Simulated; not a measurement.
**Nudged elastic band run: AlH₃O₂**

Input file:

```yaml
crystal:
  periodic: [false, false, false]
  atoms:
    - { symbol: O, position_ang: [-1.28743, -0.298196, -0.747264] }
    - { symbol: Al, position_ang: [0.270779, 0.291413, -0.421494] }
    - { symbol: O, position_ang: [1.10568, 0.052764, 1.037059] }
    - { symbol: H, position_ang: [-1.880921, -0.81283, -0.201391] }
    - { symbol: H, position_ang: [0.988981, 1.113328, -1.545574] }
    - { symbol: H, position_ang: [0.84501, -0.410379, 1.832465] }
basis:
  gaussian: { orbitals: def2-SVP }
hamiltonian:
  xc: pbe0
  dispersion: d4
neb:
  order_check: false
  images: 9
  f_tol: 0.2
  max_iterations: 60
  initial_path: idpp
  final_atoms:
    - { symbol: O, position_ang: [-1.29380106, -0.52246534, -0.23308456] }
    - { symbol: Al, position_ang: [0.23604679, 0.21939732, -0.29155507] }
    - { symbol: O, position_ang: [1.24324058, 0.10574165, 1.06820506] }
    - { symbol: H, position_ang: [-1.94695434, -0.52837032, -0.93345254] }
    - { symbol: H, position_ang: [0.7776634, 1.01068928, -1.53967583] }
    - { symbol: H, position_ang: [1.02590363, -0.34889259, 1.88336394] }
```

Launched with:

```bash
$ dft run input.yaml --threads 1 --pin off --max-ram 2048MiB --backend cpu --events-out ev --progress --plain --runs-dir out
```

Output, in part (warnings, iteration lines, the closing report on the highest movable image, with atoms numbered from 0):

```
NEB end point (image 0): max|allowed force component| = 4.354e-3 eV/Å (the criterion of neb.relax_end_points is 4.000e-2)
NEB end point (image 10): max|allowed force component| = 5.527e-3 eV/Å (the criterion of neb.relax_end_points is 4.000e-2)
NEB iter   1: max|band force component| = 6.756e-1 eV/Å  barrier→ = 0.0847 eV  barrier← = 0.1039 eV  Δτ_max = 0.0347 Å  (232 SCF iters)
NEB iter   2: max|band force component| = 2.415e-1 eV/Å  barrier→ = 0.0710 eV  barrier← = 0.0902 eV  CI = image 5  Δτ_max = 0.0247 Å  (202 SCF iters)
NEB iter   3: max|band force component| = 7.431e-2 eV/Å  barrier→ = 0.0672 eV  barrier← = 0.0864 eV  CI = image 5  Δτ_max = 0.0000 Å  (404 SCF iters)
Total energy: -10729.59847213 eV, -394.3054710678 hartree
Atom 0 at    -1.257998    -0.432704    -0.402584 Å, force     0.021430     0.005627     0.008523 eV/Å
Atom 1 at     0.254005     0.264465    -0.378406 Å, force    -0.033909    -0.021593     0.018556 eV/Å
Atom 2 at     1.263880     0.153107     0.980425 Å, force     0.064042     0.030186    -0.001666 eV/Å
Atom 3 at    -2.120232    -0.819364    -0.448608 Å, force    -0.015987    -0.001730    -0.013425 eV/Å
Atom 4 at     0.820501     1.059251    -1.606867 Å, force     0.000154     0.002309    -0.007153 eV/Å
Atom 5 at     1.081943    -0.288655     1.809842 Å, force    -0.035730    -0.014799    -0.004834 eV/Å
Dipole moment:    -0.404184    -0.263477     0.168905 e Å
```

The forces met the threshold. The threshold of 0.2 eV/Å is loose, so the images may lie well off the minimum-energy path. Another band between the same ends (9 images) ends at a top of the same energy, where a vibrational analysis finds 1 clearly imaginary mode.

Final band (atoms are numbered from 1 in the order of the input):

```csv
image,path coordinate (Å),energy (kcal/mol),angle H4–O1–Al2 (°)
0,0.00,0.0,130
1,0.12,0.1,138
2,0.24,0.5,147
3,0.36,1.0,158
4,0.48,1.4,170
5,0.59,1.6,178
6,0.71,1.3,165
7,0.83,0.8,153
8,0.95,0.2,143
9,1.07,-0.3,134
10,1.19,-0.4,126
```

Time of the run: 51 s on 1 CPU thread of a shared host.
